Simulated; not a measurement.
**Energy of Zr (space group No. 221) less that of Zr (space group No. 191), by level of theory**

No. 221 is simple cubic, a hypothetical structure for Zr; No. 191 is the omega phase. No measured value is used here.

```json
[
 {"level (code)": "PBE", "value (meV/atom)": "___"},
 {"level (code)": "PBEsol", "value (meV/atom)": "884"},
 {"level (code)": "r²SCAN", "value (meV/atom)": "971"}
]
```

Q: Fill in the missing entries.

A: 
- PBE, value (meV/atom): 879

Each level is taken at its own relaxed cell. The program's density-functional and Hartree–Fock values are scalar-relativistic unless marked +SOC, with PAW data made under PBE.
